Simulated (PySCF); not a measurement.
# Na2⁻: spin, charge, geometry and surroundings, part 2 of 2

PySCF 2.14.0; each run moves one setting of the base script, with the edits that it forces. Earlier steps stand in the parts before.

**5. PCM, ε = 4.71**

Variant 3 changes solvent: none (gas phase) → PCM, ε = 4.71.

input.py

```python
from pyscf import gto, scf, solvent

mol = gto.M(
    atom='Na 0 0 0; Na 0 0 3.413',
    basis='x2c-svpall',
    charge=-1,
    spin=1,
    symmetry=True,
    verbose=4,
)
mf = scf.UHF(mol)
mf = mf.sfx2c1e()
mf = solvent.PCM(mf)
mf.with_solvent.eps = 4.71
mf.kernel()
mf.nuc_grad_method().kernel()
mf.dip_moment()
print('orbital energies (hartree):', [e[max(0, n-3):n+3].round(4) for e, n in zip(mf.mo_energy, mol.nelec)])
```

Started as:

```sh
> OMP_NUM_THREADS=1 python input.py
```

Standard output:

```text
[lines on the frontier levels of each cycle are left out]
[... 35 set-up lines left out, the same as in an earlier log ...]
******** <class 'pyscf.solvent._attach_solvent.PCMsfX2C1eSymAdaptedUHF'> ********
method = PCMsfX2C1eSymAdaptedUHF
[... 17 set-up lines left out, the same as in an earlier log ...]
******** <class 'pyscf.solvent.pcm.PCM'> (In testing) ********
[... 1 set-up line left out, the same as in an earlier log ...]
WARN: PCM is an experimental feature. It is still in testing.
Features and APIs may be changed in the future.
[... 1 set-up line left out, the same as in an earlier log ...]
lebedev_order = 29 (302 grids per sphere)
eps = 4.71
frozen = False
[... 1 set-up line left out, the same as in an earlier log ...]
    23 free electrons in irreps A1g E1gx E1gy A1u E1uy E1ux E2gx E2gy E2uy E2ux
[... 1 set-up line left out, the same as in an earlier log ...]
PCM E_diel = -0.000350585888396857
Solvent Energy = -0.000350585888396857
init E= -323.912533007048

PCM E_diel = -0.0458495188029742
Solvent Energy = -0.0458495188029742
cycle= 1 E= -324.035706607104  delta_E= -0.123  |g|= 0.0293  |ddm|= 2.15
PCM E_diel = -0.0447460142582022
Solvent Energy = -0.0447460142582022
cycle= 2 E= -324.040450897558  delta_E= -0.00474  |g|= 0.0195  |ddm|= 0.324
PCM E_diel = -0.0444326187478355
Solvent Energy = -0.0444326187478355
cycle= 3 E= -324.044190467214  delta_E= -0.00374  |g|= 0.0133  |ddm|= 0.374
PCM E_diel = -0.0447996472050268
Solvent Energy = -0.0447996472050268
cycle= 4 E= -324.047125520956  delta_E= -0.00294  |g|= 0.0064  |ddm|= 0.433
PCM E_diel = -0.0451106048072135
Solvent Energy = -0.0451106048072135
cycle= 5 E= -324.047779141689  delta_E= -0.000654  |g|= 0.00207  |ddm|= 0.183
PCM E_diel = -0.0450966425245264
Solvent Energy = -0.0450966425245264
cycle= 6 E= -324.047830484672  delta_E= -5.13e-05  |g|= 0.00036  |ddm|= 0.0644
PCM E_diel = -0.0450472485184009
Solvent Energy = -0.0450472485184009
cycle= 7 E= -324.04783114304  delta_E= -6.58e-07  |g|= 9.31e-05  |ddm|= 0.0169
PCM E_diel = -0.0450570542420616
Solvent Energy = -0.0450570542420616
cycle= 8 E= -324.047831241293  delta_E= -9.83e-08  |g|= 2.25e-05  |ddm|= 0.00307
PCM E_diel = -0.0450545726938602
Solvent Energy = -0.0450545726938602
cycle= 9 E= -324.047831244772  delta_E= -3.48e-09  |g|= 1.03e-05  |ddm|= 0.000962
PCM E_diel = -0.045055130686585
Solvent Energy = -0.045055130686585
cycle= 10 E= -324.047831245947  delta_E= -1.18e-09  |g|= 2.79e-06  |ddm|= 0.000205
PCM E_diel = -0.045055118578107
Solvent Energy = -0.045055118578107
cycle= 11 E= -324.047831246004  delta_E= -5.74e-11  |g|= 5.3e-07  |ddm|= 4.69e-05
PCM E_diel = -0.0450551166646304
Solvent Energy = -0.0450551166646304
Extra cycle  E= -324.047831246006  delta_E= -1.42e-12  |g|= 3.29e-07  |ddm|= 3.8e-06
converged SCF energy = -324.047831246006  <S^2> = 1.0888853  2S+1 = 2.3142043

******** <class 'pyscf.solvent.grad.pcm.PCMGradients'> for <class 'pyscf.solvent._attach_solvent.PCMsfX2C1eSymAdaptedUHF'> ********
unit = Eh/Bohr

WARN: Unable to to identify input symmetry using original axes.
Different symmetry axes will be used.

--------------- PCMsfX2C1eSymAdaptedUHF (+PCM) gradients ---------------
         x                y                z
0 Na     0.0000000000    -0.0000000000     0.0047230520
1 Na    -0.0000000000     0.0000000000    -0.0047230520
----------------------------------------------
Dipole moment(X, Y, Z, Debye): -0.00000, -0.00000, -8.19667
orbital energies (hartree): [array([-1.4495, -0.1435, -0.1154,  0.0921,  0.0921,  0.1075]), array([-1.4497, -1.4491, -0.1445,  0.0674,  0.097 ,  0.097 ])]
```

It took 2.7 s on 1 thread of Arm Neoverse V1, shared host.

Result: E(SCF) = -324.047831 Eh (-1.1886 eV from the base), 11 cycles, ⟨S²⟩ = 1.089, gradient on the second atom -0.0047 Eh/bohr.

⟨S²⟩ = 1.09 against 0.75 for a pure state: the determinant is spin-contaminated.

**6. Bond 3.652 Å**

Variant 4 changes bond length: 3.413 Å → 3.652 Å.

input.py

```python
from pyscf import gto, scf

mol = gto.M(
    atom='Na 0 0 0; Na 0 0 3.652',
    basis='x2c-svpall',
    charge=-1,
    spin=1,
    symmetry=True,
    verbose=4,
)
mf = scf.UHF(mol)
mf = mf.sfx2c1e()
mf.kernel()
mf.nuc_grad_method().kernel()
mf.dip_moment()
print('orbital energies (hartree):', [e[max(0, n-3):n+3].round(4) for e, n in zip(mf.mo_energy, mol.nelec)])
```

Started as:

```sh
> OMP_NUM_THREADS=1 python input.py
```

Standard output, shortened:

```text
[lines on the frontier levels of each cycle are left out]
[... 11 set-up lines left out, the same as in an earlier log ...]
[INPUT]  2 Na     0.000000000000   0.000000000000   3.652000000000 AA    0.000000000000   0.000000000000   6.901279806912 Bohr   0.0
[... 1 set-up line left out, the same as in an earlier log ...]
nuclear repulsion = 17.5329798798795
[... 1 set-up line left out, the same as in an earlier log ...]
symmetry origin: [0.        0.        3.4506399]
[... 41 set-up lines left out, the same as in an earlier log ...]
init E= -323.902038482054

cycle= 1 E= -323.990269286757  delta_E= -0.0882  |g|= 0.0403  |ddm|= 1.86
cycle= 2 E= -323.998537173268  delta_E= -0.00827  |g|= 0.0202  |ddm|= 0.626
cycle= 3 E= -324.001839928949  delta_E= -0.0033  |g|= 0.014  |ddm|= 0.215
cycle= 4 E= -324.004650743233  delta_E= -0.00281  |g|= 0.00848  |ddm|= 0.29
cycle= 5 E= -324.005939611415  delta_E= -0.00129  |g|= 0.00208  |ddm|= 0.333
cycle= 6 E= -324.005951597994  delta_E= -1.2e-05  |g|= 0.00122  |ddm|= 0.107
cycle= 7 E= -324.005973335559  delta_E= -2.17e-05  |g|= 0.000307  |ddm|= 0.0488
cycle= 8 E= -324.005974413704  delta_E= -1.08e-06  |g|= 5.73e-05  |ddm|= 0.0143
cycle= 9 E= -324.00597445741  delta_E= -4.37e-08  |g|= 1.38e-05  |ddm|= 0.00239
cycle= 10 E= -324.005974460068  delta_E= -2.66e-09  |g|= 3.03e-06  |ddm|= 0.000363
cycle= 11 E= -324.005974460198  delta_E= -1.3e-10  |g|= 8.54e-08  |ddm|= 0.000103
Extra cycle  E= -324.005974460198  delta_E=    0  |g|= 3.57e-08  |ddm|= 1.29e-06
converged SCF energy = -324.005974460198  <S^2> = 1.0874894  2S+1 = 2.3129976

******** <class 'pyscf.grad.uhf.Gradients'> for <class 'pyscf.x2c.sfx2c1e.sfX2C1eSymAdaptedUHF'> ********
unit = Eh/Bohr

WARN: Unable to to identify input symmetry using original axes.
Different symmetry axes will be used.

--------------- sfX2C1eSymAdaptedUHF gradients ---------------
         x                y                z
0 Na     0.0000000000     0.0000000000     0.0027172224
1 Na     0.0000000000     0.0000000000    -0.0027172224
----------------------------------------------
Dipole moment(X, Y, Z, Debye): -0.00000, -0.00000, -8.77065
orbital energies (hartree): [array([-1.3636, -0.0468, -0.0225,  0.1847,  0.1847,  0.2008]), array([-1.3638, -1.3634, -0.0469,  0.1506,  0.1911,  0.1911])]
```

Wall time 1.2 s (1 thread of Arm Neoverse V1, shared host).

Outcome: E(SCF) = -324.005974 Eh (-0.0496 eV from the base), 11 cycles, ⟨S²⟩ = 1.087, gradient on the second atom -0.0027 Eh/bohr.

⟨S²⟩ = 1.09 against 0.75 for a pure state: the determinant is spin-contaminated.

**7. Charge +0 (triplet)**

Variant 5 changes charge: -1 → 0; spin (2S): 1 → 2.

input.py

```python
from pyscf import gto, scf

mol = gto.M(
    atom='Na 0 0 0; Na 0 0 3.413',
    basis='x2c-svpall',
    charge=0,
    spin=2,
    symmetry=True,
    verbose=4,
)
mf = scf.UHF(mol)
mf = mf.sfx2c1e()
mf.kernel()
mf.nuc_grad_method().kernel()
mf.dip_moment()
print('orbital energies (hartree):', [e[max(0, n-3):n+3].round(4) for e, n in zip(mf.mo_energy, mol.nelec)])
```

Started as:

```sh
> OMP_NUM_THREADS=1 python input.py
```

Standard output, shortened:

```text
[lines on the frontier levels of each cycle are left out]
[... 4 set-up lines left out, the same as in an earlier log ...]
[INPUT] num. electrons = 22
[INPUT] charge = 0
[INPUT] spin (= nelec alpha-beta = 2S) = 2
[... 42 set-up lines left out, the same as in an earlier log ...]
number electrons alpha = 12  beta = 10
[... 5 set-up lines left out, the same as in an earlier log ...]
    22 free electrons in irreps A1g E1gx E1gy A1u E1uy E1ux E2gx E2gy E2uy E2ux
[... 1 set-up line left out, the same as in an earlier log ...]
init E= -323.912182421159

cycle= 1 E= -323.98163767674  delta_E= -0.0695  |g|= 0.0301  |ddm|= 2.09
cycle= 2 E= -323.98544119918  delta_E= -0.0038  |g|= 0.0122  |ddm|= 0.876
cycle= 3 E= -323.986266036162  delta_E= -0.000825  |g|= 0.00216  |ddm|= 0.458
cycle= 4 E= -323.986288673117  delta_E= -2.26e-05  |g|= 0.00027  |ddm|= 0.0776
cycle= 5 E= -323.986289079273  delta_E= -4.06e-07  |g|= 0.000105  |ddm|= 0.00384
cycle= 6 E= -323.986289164299  delta_E= -8.5e-08  |g|= 2.02e-05  |ddm|= 0.00223
cycle= 7 E= -323.986289167563  delta_E= -3.26e-09  |g|= 2.7e-06  |ddm|= 0.000613
cycle= 8 E= -323.986289167602  delta_E= -3.91e-11  |g|= 6.36e-07  |ddm|= 7.35e-05
Extra cycle  E= -323.986289167604  delta_E= -1.48e-12  |g|= 2.95e-07  |ddm|= 4.48e-06
converged SCF energy = -323.986289167604  <S^2> = 2.0000738  2S+1 = 3.0000492

******** <class 'pyscf.grad.uhf.Gradients'> for <class 'pyscf.x2c.sfx2c1e.sfX2C1eSymAdaptedUHF'> ********
unit = Eh/Bohr

WARN: Unable to to identify input symmetry using original axes.
Different symmetry axes will be used.

--------------- sfX2C1eSymAdaptedUHF gradients ---------------
         x                y                z
0 Na     0.0000000000     0.0000000000     0.0085353013
1 Na     0.0000000000     0.0000000000    -0.0085353013
----------------------------------------------
Dipole moment(X, Y, Z, Debye): -0.00000, -0.00000, -0.00000
orbital energies (hartree): [array([-1.5255, -0.2307, -0.1451,  0.0304,  0.0304,  0.0329]), array([-1.522 , -1.522 , -1.5216,  0.0028,  0.0391,  0.0794])]
```

It took 1.2 s on 1 thread of Arm Neoverse V1, shared host.

Result: E(SCF) = -323.986289 Eh (+0.4861 eV from the base), 8 cycles, ⟨S²⟩ = 2.000, μ = 0.00 D, gradient on the second atom -0.0085 Eh/bohr.

**8. All runs together**

The summary covers parts 1 to 2.

```csv
run,E(SCF) (hartree),from base (eV),cycles,"gap, α spin (eV)"
base,-324.004152,0,11,5.54
charge +1,-323.850205,+4.1891,8,6.49
electric field 0.005 a.u.,-323.992806,not comparable,13,5.47
"PCM, ε = 4.71",-324.047831,-1.1886,11,5.65
bond 3.652 Å,-324.005974,-0.0496,11,5.64
charge +0 (triplet),-323.986289,+0.4861,8,4.78
```

**Reading.** A continuum solvent with ε = 4.71 lowers the energy by 1.189 eV, a large gain because the system is charged. At the SCF level, going to the triplet with one electron fewer costs 0.49 eV at fixed geometry, which need not be the lowest ionisation.
